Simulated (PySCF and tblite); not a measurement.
Values are calculated unless marked as measured or tabulated.
C₄H₈, numbered as in [CH2:1]=[CH:2][CH2:3][CH3:4].

Free energies: PBE0-D3(BJ)/def2-TZVP on PBE0-D3(BJ)/def2-SVP structures plus GFN2-xTB thermal terms, symmetry and mirror images included. Conformers within 4 kcal/mol (GFN2-xTB free energy) were kept, 5 at most. GIAO shieldings: PBE0/pcSseg-1. Shifts are against TMS (¹H), TMS (¹³C) at the same level. Programs: PySCF with density fitting and tblite.

Torsions listed: C1–C2–C3–C4. Of a mirror pair one member is shown.

| conformer | shape | symmetry | E(GFN2) kcal/mol | E(DFT) kcal/mol |
| --- | --- | --- | --- | --- |
| 1 | -120° | C1 (pair) | 0.00 | 0.08 |
| 2 | 0° | Cs | 0.63 | 0.00 |

**Question.** How much do the weights at 298.15 K and the averaged shift of C4 depend on how the conformers are weighted?

**Answer.** 
```json
{"weighting": "DFT energy with thermal terms, symmetry and mirror images (full scheme)", "1 (%)": "70", "2 (%)": "30", "δ (ppm)": "14.7", "rms dipole (D)": "0.44"}
{"weighting": "DFT energy with symmetry and mirror images", "1 (%)": "64", "2 (%)": "36", "δ (ppm)": "14.4", "rms dipole (D)": "0.45"}
{"weighting": "bare DFT energy", "1 (%)": "47", "2 (%)": "53", "δ (ppm)": "13.4", "rms dipole (D)": "0.47"}
{"weighting": "GFN2-xTB energy with symmetry and mirror images", "1 (%)": "85", "2 (%)": "15", "δ (ppm)": "15.6", "rms dipole (D)": "0.43"}
{"weighting": "GFN2-xTB free energy", "1 (%)": "89", "2 (%)": "11", "δ (ppm)": "15.8", "rms dipole (D)": "0.43"}
{"weighting": "leading conformer alone", "1 (%)": "100", "2 (%)": "0", "δ (ppm)": "16.5", "rms dipole (D)": "0.41"}
{"weighting": "equal weights", "1 (%)": "50", "2 (%)": "50", "δ (ppm)": "13.6", "rms dipole (D)": "0.46"}
```

The largest departure from the full scheme, 1.8 ppm, comes with: leading conformer alone.

Cost: the run behind this (12 atoms in its input) took 19 s of wall time on one thread of Arm Neoverse V1. The host was shared with other jobs, which can slow a run.
